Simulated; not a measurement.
**Nudged elastic band run: BClFH$_{3}$**

The input (input.yaml):

```yaml
crystal:
  periodic: [false, false, false]
  atoms:
    - { symbol: B, position_ang: [-0.007615, 0.323101, -0.064582] }
    - { symbol: F, position_ang: [-0.009422, 0.579254, 1.238447] }
    - { symbol: H, position_ang: [1.058933, 0.281877, -0.624565] }
    - { symbol: H, position_ang: [-1.074769, 0.21226, -0.613836] }
    - { symbol: Cl, position_ang: [0.095492, -2.655314, 0.930979] }
    - { symbol: H, position_ang: [0.07468, -1.855878, 1.945156] }
basis:
  gaussian: { orbitals: def2-SVP }
hamiltonian:
  xc: b3lyp
neb:
  order_check: false
  images: 7
  f_tol: 0.03
  max_iterations: 60
  final_atoms:
    - { symbol: B, position_ang: [0.01618224, -0.4255346, -0.23275302] }
    - { symbol: F, position_ang: [0.00865562, 0.12566197, 1.81814411] }
    - { symbol: H, position_ang: [1.05707646, 0.10626877, -0.49283338] }
    - { symbol: H, position_ang: [-1.05994217, 0.03681359, -0.48196211] }
    - { symbol: Cl, position_ang: [0.07576579, -2.1863884, 0.11761266] }
    - { symbol: H, position_ang: [0.03956106, -0.77152133, 2.08339073] }
  initial_path:
    images:
      - { positions_ang: [[-0.007615, 0.323101, -0.064582], [-0.009422, 0.579254, 1.238447], [1.058933, 0.281877, -0.624565], [-1.074769, 0.21226, -0.613836], [0.095492, -2.655314, 0.930979], [0.07468, -1.855878, 1.945156]] }
      - { positions_ang: [[-0.00614343, 0.244566, -0.04588364], [-0.00708072, 0.42855814, 1.34880888], [1.05124276, 0.21717196, -0.61483836], [-1.06428196, 0.16369927, -0.60630022], [0.09517434, -2.50435437, 0.86104687], [0.06838801, -1.664341, 1.86876548]] }
      - { positions_ang: [[-0.00467187, 0.16603101, -0.02718529], [-0.00473944, 0.27786228, 1.45917075], [1.04355253, 0.15246692, -0.60511173], [-1.05379492, 0.11513853, -0.59876443], [0.09485668, -2.35339475, 0.79111474], [0.06209602, -1.472804, 1.79237496]] }
      - { positions_ang: [[-0.0032003, 0.08749601, -0.00848693], [-0.00239816, 0.12716642, 1.56953263], [1.03586229, 0.08776189, -0.59538509], [-1.04330788, 0.0665778, -0.59122865], [0.09453902, -2.20243512, 0.72118261], [0.05580403, -1.281267, 1.71598443]] }
      - { positions_ang: [[-0.00172873, 0.00896102, 0.01021142], [-5.688e-05, -0.02352944, 1.6798945], [1.02817206, 0.02305685, -0.58565846], [-1.03282084, 0.01801707, -0.58369286], [0.09422136, -2.0514755, 0.65125048], [0.04951204, -1.08973, 1.63959391]] }
      - { positions_ang: [[0.00274901, -0.09966289, -0.05052969], [0.00212124, 0.01376842, 1.7144569], [1.03539816, 0.04385983, -0.56245219], [-1.03960117, 0.0227162, -0.55826017], [0.08960747, -2.08520372, 0.51784103], [0.04702429, -1.01017783, 1.75054312]] }
      - { positions_ang: [[0.00722675, -0.20828679, -0.1112708], [0.00429937, 0.05106627, 1.7490193], [1.04262426, 0.06466281, -0.53924592], [-1.04638151, 0.02741533, -0.53282748], [0.08499358, -2.11893195, 0.38443157], [0.04453655, -0.93062567, 1.86149232]] }
      - { positions_ang: [[0.01170449, -0.31691069, -0.17201191], [0.0064775, 0.08836412, 1.7835817], [1.04985036, 0.08546579, -0.51603965], [-1.05316184, 0.03211446, -0.50739479], [0.08037969, -2.15266018, 0.25102212], [0.04204881, -0.8510735, 1.97244153]] }
      - { positions_ang: [[0.01618224, -0.4255346, -0.23275302], [0.00865562, 0.12566197, 1.81814411], [1.05707646, 0.10626877, -0.49283338], [-1.05994217, 0.03681359, -0.48196211], [0.07576579, -2.1863884, 0.11761266], [0.03956106, -0.77152133, 2.08339073]] }
```

Run as:

```bash
$ dft run input.yaml --threads 1 --pin off --max-ram 2048MiB --backend cpu --events-out ev --progress --plain --runs-dir out
```

Output, in part (warnings, iteration lines, the closing report on the highest movable image, with atoms numbered from 0):

```
NEB end point (image 0): max|allowed force component| = 2.002e-3 eV/Å (the criterion of neb.relax_end_points is 1.000e-2)
NEB end point (image 8): max|allowed force component| = 4.274e-3 eV/Å (the criterion of neb.relax_end_points is 1.000e-2)
NEB iter   1: max|band force component| = 5.658e0 eV/Å  barrier→ = 2.1520 eV  barrier← = 1.5365 eV  Δτ_max = 0.2000 Å  (212 SCF iters)
NEB iter   2: max|band force component| = 3.078e0 eV/Å  barrier→ = 1.1557 eV  barrier← = 0.5402 eV  Δτ_max = 0.1870 Å  (210 SCF iters)
NEB iter   3: max|band force component| = 1.446e0 eV/Å  barrier→ = 1.0213 eV  barrier← = 0.4058 eV  Δτ_max = 0.1144 Å  (200 SCF iters)
NEB iter   4: max|band force component| = 1.392e0 eV/Å  barrier→ = 1.0524 eV  barrier← = 0.4369 eV  Δτ_max = 0.0537 Å  (198 SCF iters)
NEB iter   5: max|band force component| = 8.871e-1 eV/Å  barrier→ = 0.9962 eV  barrier← = 0.3807 eV  Δτ_max = 0.0711 Å  (200 SCF iters)
NEB iter   6: max|band force component| = 4.317e-1 eV/Å  barrier→ = 0.9483 eV  barrier← = 0.3328 eV  CI = image 5  Δτ_max = 0.0256 Å  (201 SCF iters)
NEB iter   7: max|band force component| = 1.511e-1 eV/Å  barrier→ = 0.9425 eV  barrier← = 0.3270 eV  CI = image 5  Δτ_max = 0.0060 Å  (193 SCF iters)
NEB iter   8: max|band force component| = 6.607e-2 eV/Å  barrier→ = 0.9416 eV  barrier← = 0.3261 eV  CI = image 5  Δτ_max = 0.0042 Å  (158 SCF iters)
NEB iter   9: max|band force component| = 2.135e-2 eV/Å  barrier→ = 0.9414 eV  barrier← = 0.3259 eV  CI = image 5  Δτ_max = 0.0000 Å  (322 SCF iters)
Total energy: -15958.75068502 eV, -586.4732704449 hartree
Atom 0 at     0.011240    -0.190417     0.025741 Å, force    -0.002885     0.003038     0.015794 eV/Å
Atom 1 at     0.005416     0.132466     1.540406 Å, force     0.000315    -0.018789    -0.007028 eV/Å
Atom 2 at     1.061542     0.108445    -0.464484 Å, force    -0.000429     0.002324    -0.006137 eV/Å
Atom 3 at    -1.059705     0.039789    -0.456916 Å, force     0.001840     0.002008    -0.008514 eV/Å
Atom 4 at     0.076632    -2.165857     0.543604 Å, force    -0.001006    -0.005975    -0.004599 eV/Å
Atom 5 at     0.042173    -1.039126     1.623247 Å, force     0.002165     0.017395     0.010482 eV/Å
Dipole moment:     0.002099    -0.055030     0.165398 e Å
```

It converged. A vibrational analysis at the climbing image gives one clearly imaginary mode, 892i cm⁻¹: a first-order saddle point. The orbitals stay closed-shell, which can raise the energy where a bond breaks towards radicals; this wasn't checked here.

Final band (atoms are numbered from 1 in the order of the input):

```json
{"image": "0", "path coordinate (Å)": "0.00", "energy (eV)": "0.00", "B1–F2 (Å)": "1.33", "Cl5–H6 (Å)": "1.29", "B1–Cl5 (Å)": "3.14"}
{"image": "1", "path coordinate (Å)": "0.29", "energy (eV)": "0.01", "B1–F2 (Å)": "1.33", "Cl5–H6 (Å)": "1.29", "B1–Cl5 (Å)": "2.96"}
{"image": "2", "path coordinate (Å)": "0.58", "energy (eV)": "0.08", "B1–F2 (Å)": "1.34", "Cl5–H6 (Å)": "1.29", "B1–Cl5 (Å)": "2.74"}
{"image": "3", "path coordinate (Å)": "0.87", "energy (eV)": "0.26", "B1–F2 (Å)": "1.36", "Cl5–H6 (Å)": "1.31", "B1–Cl5 (Å)": "2.48"}
{"image": "4", "path coordinate (Å)": "1.16", "energy (eV)": "0.64", "B1–F2 (Å)": "1.43", "Cl5–H6 (Å)": "1.37", "B1–Cl5 (Å)": "2.22"}
{"image": "5", "path coordinate (Å)": "1.45", "energy (eV)": "0.94", "B1–F2 (Å)": "1.55", "Cl5–H6 (Å)": "1.56", "B1–Cl5 (Å)": "2.04"}
{"image": "6", "path coordinate (Å)": "1.73", "energy (eV)": "0.77", "B1–F2 (Å)": "1.70", "Cl5–H6 (Å)": "1.84", "B1–Cl5 (Å)": "1.91"}
{"image": "7", "path coordinate (Å)": "2.01", "energy (eV)": "0.64", "B1–F2 (Å)": "1.89", "Cl5–H6 (Å)": "2.14", "B1–Cl5 (Å)": "1.83"}
{"image": "8", "path coordinate (Å)": "2.29", "energy (eV)": "0.62", "B1–F2 (Å)": "2.12", "Cl5–H6 (Å)": "2.42", "B1–Cl5 (Å)": "1.80"}
```

The run took 100 s on 1 thread of Arm Neoverse V1, on a shared host, peak memory 0.11 GiB.
